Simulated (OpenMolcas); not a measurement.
# A workflow on doublet [Li2]+

Wanted: a series of 9 runs (ROHF/3-21G, CASSCF(1,8)/3-21G, CASPT2(1,8)/3-21G, CASPT2[IPEA 0](1,8)/3-21G, SC-NEVPT2(1,8)/3-21G, PC-NEVPT2(1,8)/3-21G, MC-PDFT[tPBE](1,8)/3-21G, MRCI(1,8)/3-21G, and more) of doublet [Li2]+. 

The calculation is run with OpenMolcas 26.06.

1 further run of the same task is left out (set aside as unsound or not needed).

### 1 The molecule

[Li2]+ has 2 atoms, charge +1, and is taken as a doublet. SMILES of the parent species: `[Li][Li]`. The bond length is the one measured for the parent species. That shape belongs to the parent species and isn't relaxed for this state.

Bond lengths: Li1–Li2 2.673 Å.

### 2 A single-point energy at ROHF/3-21G (run 1)

The input, struct.xyz:

```xyz
2

Li     0.000000     0.000000     0.000000
Li     0.000000     0.000000     2.672900
```

The input, step1.inp:

```
* Li2 Hartree-Fock

&GATEWAY
 BasLib=$CurrDir
 Coord=struct.xyz
 Basis=3-21G
 Group=NoSym

&SEWARD

&SCF
 UHF
 Charge=1
 Spin=2
 PrOrbitals=1 1

&RASSCF
 FileOrb=$Project.UnaOrb
 Spin=2
 Nactel=1 0 0
 Inactive=2
 Ras2=1
 OutOrbitals=Canonical
 OrbListing=Nothing
```

The basis set 3-21G is read from a file made from the Basis Set Exchange's data (not shown).

Launch:

```
$ export MOLCAS_MEM=1860
$ pymolcas step1.inp > step1.log
```

Standard output:

```text
--- Start Module: gateway ---
[...]
--- Stop Module: gateway /rc=_RC_ALL_IS_WELL_ ---
[...]
      Basis functions           18
[...]
--- Start Module: scf ---
[...]
       Convergence after  12 Iterations
[...]
::    Total SCF energy                                -14.6097176648
[...]
      Total spin, S                                     0.5000018929
[...]
--- Stop Module: scf /rc=_RC_ALL_IS_WELL_ ---
--- Start Module: rasscf ---
[...]
      Number of active orbitals                  1
[...]
      Spin quantum number                      0.5
[...]
      Active orbitals                            1
[...]
      Number of CSFs                             1
[...]
      Number of root(s) required                 1
[...]
      Convergence after  4 iterations
[...]
      printout of CI-coefficients larger than  0.05 for root  1
      energy=     -14.609713
      conf/sym  1     Coeff  Weight
             1  u   1.00000 1.00000
      Natural orbitals and occupation numbers for root  1
      sym 1:   1.000000
      ************************************************************************************************************************
      *                                                    Final results                                                     *
[...]
::    RASSCF root number  1 Total energy:    -14.60971342
[...]
      Total electronic charge=    5.000000
      Total            charge=    1.000000
[...]
      Dipole Moment (debye):
      Origin of the operator (angstrom)=    0.0000    0.0000    1.3364
                   X= -4.8251E-16               Y= -2.2960E-16               Z=  1.1296E-14           Total=  1.1309E-14
      Center of Charge (angstrom)
[...]
--- Stop Module: rasscf /rc=_RC_ALL_IS_WELL_ ---
[...]
```

Run time: 3.3 s. Hardware: 1 thread of Intel Xeon Platinum 8259CL at 2.50GHz (Skylake/Cascade Lake), shared host; peak memory 0.37 GiB.

### 3 The energy at CASSCF(1,8)/3-21G (run 2)

struct.xyz is that of step 2.

The input, step2.input:

```
* Li2 CASSCF

&GATEWAY
 BASLIB=$CurrDir
 COORD=struct.xyz
 BASIS=3-21G
 GROUP=NoSym

&SEWARD

&RASSCF
 FILEORB=$CurrDir/step1.RasOrb
 SPIN=2
 NACTEL=1 0 0
 INACTIVE=2
 RAS2=8
 ORBLISTING=Nothing
 ORBAPPEAR=Compact
```

The basis set 3-21G is read from a file made from the Basis Set Exchange's data (not shown).

Launch:

```
$ export MOLCAS_MEM=1860
$ pymolcas step2.input > step2.log
```

Standard output:

```text
--- Start Module: gateway ---
[...]
--- Stop Module: gateway /rc=_RC_ALL_IS_WELL_ ---
--- Start Module: seward ---
[...]
      Basis functions           18
--- Stop Module: seward /rc=_RC_ALL_IS_WELL_ ---
--- Start Module: rasscf ---
[...]
      Number of active orbitals                  8
[...]
      Spin quantum number                      0.5
[...]
      Active orbitals                            8
[...]
      Number of CSFs                             8
[...]
      Number of root(s) required                 1
[...]
 ###    WARNING: Problems in orbital optimization.                           ###
 ###############################################################################
  Warning: In symmetry  1, orbital p=   4 has diagonal density matrix element D(p,p) close to zero. D(p,p)=  1.051122E-28
[...]
 ###    WARNING: Problems in orbital optimization.                           ###
 ###############################################################################
  Warning: In symmetry  1, orbital p=   4 has diagonal density matrix element D(p,p) close to zero. D(p,p)=  2.187332E-28
[...]
 ###    WARNING: Problems in orbital optimization.                           ###
 ###############################################################################
  Warning: In symmetry  1, orbital p=   4 has diagonal density matrix element D(p,p) close to zero. D(p,p)=  6.053395E-29
[...]
      Convergence after  4 iterations
[...]
      printout of CI-coefficients larger than  0.05 for root  1
      energy=     -14.609713
      conf/sym  11111111     Coeff  Weight
             1  u0000000   1.00000 1.00000
      Natural orbitals and occupation numbers for root  1
      sym 1:   1.000000   0.000000   0.000000   0.000000   0.000000   0.000000   0.000000   0.000000
      ************************************************************************************************************************
      *                                                    Final results                                                     *
[...]
::    RASSCF root number  1 Total energy:    -14.60971342
[...]
      Total electronic charge=    5.000000
      Total            charge=    1.000000
[...]
      Dipole Moment (debye):
      Origin of the operator (angstrom)=    0.0000    0.0000    1.3364
                   X= -4.8250E-16               Y= -2.2960E-16               Z=  1.0076E-13           Total=  1.0076E-13
      Center of Charge (angstrom)
[...]
--- Stop Module: rasscf /rc=_RC_ALL_IS_WELL_ ---
[...]
```

Wall time 2.1 s (1 thread of Intel Xeon Platinum 8259CL at 2.50GHz (Skylake/Cascade Lake), shared host); peak memory 0.37 GiB.

### 4 The energy at CASPT2(1,8)/3-21G (run 3)

struct.xyz is that of step 3.

The input, step3.input:

```
&GATEWAY
 BASLIB
 $CurrDir
 COORD
 struct.xyz
 BASIS
 3-21G
 GROUP
 NoSym

&SEWARD

&RASSCF
 FILEORB
 $CurrDir/step2.RasOrb
 SPIN
 2
 NACTEL
 1 0 0
 INACTIVE
 2
 RAS2
 8
 ORBLISTING
 Nothing
 ORBAPPEAR
 Compact

&CASPT2
 IPEA
 0.25
 IMAGINARY
 0.1
 FROZEN
 0
```

The basis set 3-21G is read from a file made from the Basis Set Exchange's data (not shown).

Launch:

```
$ export MOLCAS_MEM=1860
$ pymolcas step3.input > step3.log
```

Standard output:

```text
--- Start Module: gateway ---
[...]
--- Stop Module: gateway /rc=_RC_ALL_IS_WELL_ ---
[...]
      Basis functions           18
[...]
--- Start Module: rasscf ---
[...]
      Number of active orbitals                  8
[...]
      Spin quantum number                      0.5
[...]
      Active orbitals                            8
[...]
      Number of CSFs                             8
[...]
      Number of root(s) required                 1
[...]
 ###    WARNING: Problems in orbital optimization.                           ###
 ###############################################################################
  Warning: In symmetry  1, orbital p=   4 has diagonal density matrix element D(p,p) close to zero. D(p,p)=  2.984838E-29
[...]
 ###    WARNING: Problems in orbital optimization.                           ###
 ###############################################################################
  Warning: In symmetry  1, orbital p=   4 has diagonal density matrix element D(p,p) close to zero. D(p,p)=  2.144066E-30
[...]
 ###    WARNING: Problems in orbital optimization.                           ###
 ###############################################################################
  Warning: In symmetry  1, orbital p=   4 has diagonal density matrix element D(p,p) close to zero. D(p,p)=  2.041546E-29
[...]
      Convergence after  4 iterations
[...]
      printout of CI-coefficients larger than  0.05 for root  1
      energy=     -14.609713
      conf/sym  11111111     Coeff  Weight
             1  u0000000   1.00000 1.00000
      Natural orbitals and occupation numbers for root  1
      sym 1:   1.000000   0.000000   0.000000   0.000000   0.000000   0.000000   0.000000   0.000000
      ************************************************************************************************************************
      *                                                    Final results                                                     *
[...]
::    RASSCF root number  1 Total energy:    -14.60971342
[...]
      Total electronic charge=    5.000000
      Total            charge=    1.000000
[...]
      Dipole Moment (debye):
      Origin of the operator (angstrom)=    0.0000    0.0000    1.3364
                   X= -4.8250E-16               Y= -2.2960E-16               Z=  6.1160E-14           Total=  6.1163E-14
      Center of Charge (angstrom)
[...]
--- Stop Module: rasscf /rc=_RC_ALL_IS_WELL_ ---
--- Start Module: caspt2 ---
[...]
      E2 (Variational):          -0.0005458511
      Total energy:             -14.6102592699
[...]
      Reference weight:           0.99987
[...]
::    CASPT2 Root  1     Total energy:    -14.61025927
[...]
--- Stop Module: caspt2 /rc=_RC_ALL_IS_WELL_ ---
[...]
```

Run time: 2.4 s. Hardware: 1 thread of Intel Xeon Platinum 8259CL at 2.50GHz (Skylake/Cascade Lake), shared host; peak memory 0.37 GiB.

Runs 4 to 8 aren't shown in full; the table further down has their settings and results.

### 5 A single-point energy at MRACPF(1,8)/3-21G (run 9)

struct.xyz is that of step 4.

The input, step9.inp:

```
&gateway
  baslib=$CurrDir
  coord=struct.xyz
  basis=3-21G
  group=NoSym

&seward

&rasscf
  fileorb=$CurrDir/step2.RasOrb
  spin=2
  nactel=1 0 0
  inactive=2
  ras2=8
  orblisting=Nothing
  orbappear=Compact

&motra
  lumorb
  frozen=0

&guga
  electrons=5
  spin=2
  inactive=2
  active=8
  ciall=1

&mrci
  acpf
```

The basis set 3-21G is read from a file made from the Basis Set Exchange's data (not shown).

Launch:

```
$ export MOLCAS_MEM=1860
$ pymolcas step9.inp > step9.log
```

Standard output:

```text
--- Start Module: gateway ---
[...]
--- Stop Module: gateway /rc=_RC_ALL_IS_WELL_ ---
[...]
      Basis functions           18
[...]
      Number of active orbitals                  8
[...]
      Spin quantum number                      0.5
[...]
      Active orbitals                            8
[...]
      Number of CSFs                             8
[...]
      Number of root(s) required                 1
[...]
 ###    WARNING: Problems in orbital optimization.                           ###
 ###############################################################################
  Warning: In symmetry  1, orbital p=   4 has diagonal density matrix element D(p,p) close to zero. D(p,p)=  2.984838E-29
[...]
 ###    WARNING: Problems in orbital optimization.                           ###
 ###############################################################################
  Warning: In symmetry  1, orbital p=   4 has diagonal density matrix element D(p,p) close to zero. D(p,p)=  2.144066E-30
[...]
      Convergence after  4 iterations
[...]
      printout of CI-coefficients larger than  0.05 for root  1
      energy=     -14.609713
      conf/sym  11111111     Coeff  Weight
             1  u0000000   1.00000 1.00000
      Natural orbitals and occupation numbers for root  1
      sym 1:   1.000000   0.000000   0.000000   0.000000   0.000000   0.000000   0.000000   0.000000
      ************************************************************************************************************************
      *                                                    Final results                                                     *
[...]
::    RASSCF root number  1 Total energy:    -14.60971342
[...]
      Dipole Moment (debye):
      Origin of the operator (angstrom)=    0.0000    0.0000    1.3364
                   X= -4.8250E-16               Y= -2.2960E-16               Z=  6.1160E-14           Total=  6.1163E-14
      Center of Charge (angstrom)
[...]
      *** WARNING: Default frozen orbitals is overwritten by user input.
      *** Default values:   2
[...]
--- Start Module: guga ---
[...]
--- Stop Module: guga /rc=_RC_ALL_IS_WELL_ ---
--- Start Module: mrci ---
[...]
       USE THE DEFAULT ACPF G-VALUE GFAC=  0.40000000000000002
[...]
    MR ACPF CALCULATION.
[...]
            REFERENCE CI ENERGY:   -14.60971342
[...]
        ACPF CORRELATION ENERGY:    -0.00057203
                    ACPF ENERGY:   -14.61028545
[...]
      Total electronic charge=    5.000000
      Total            charge=    1.000000
[...]
  ACPF State   1     Total energy:    -14.61028545
[...]
--- Stop Module: mrci /rc=_RC_ALL_IS_WELL_ ---
[...]
```

Run time: 2.6 s. Hardware: 1 thread of Intel Xeon Platinum 8259CL at 2.50GHz (Skylake/Cascade Lake), shared host; peak memory 0.37 GiB.

### 6 The series

```
run                      level   active rule  inactive  energy (Eh)  wall time
  1                 ROHF/3-21G             –         –   -14.609713      3.3 s
  2          CASSCF(1,8)/3-21G  full valence         2   -14.609713      2.1 s
  3          CASPT2(1,8)/3-21G  full valence         2   -14.610259      2.4 s
  4  CASPT2[IPEA 0](1,8)/3-21G  full valence         2   -14.610270      2.4 s
  5       SC-NEVPT2(1,8)/3-21G  full valence         2   -14.610262      3.3 s
  6       PC-NEVPT2(1,8)/3-21G  full valence         2   -14.610262      3.3 s
  7   MC-PDFT[tPBE](1,8)/3-21G  full valence         2   -14.656051      2.6 s
  8            MRCI(1,8)/3-21G  full valence         2   -14.610285      2.4 s
  9          MRACPF(1,8)/3-21G  full valence         2   -14.610285      2.6 s
```

### 7 What came out

| quantity | value |
| --- | --- |
| run 9, MRACPF(1,8)/3-21G: total energy | -14.61029 Eh |

What this shows: Active-space methods hold only the correlation inside their space unless a perturbation or CI step follows. All runs together took 24 s, the longest 3.3 s.
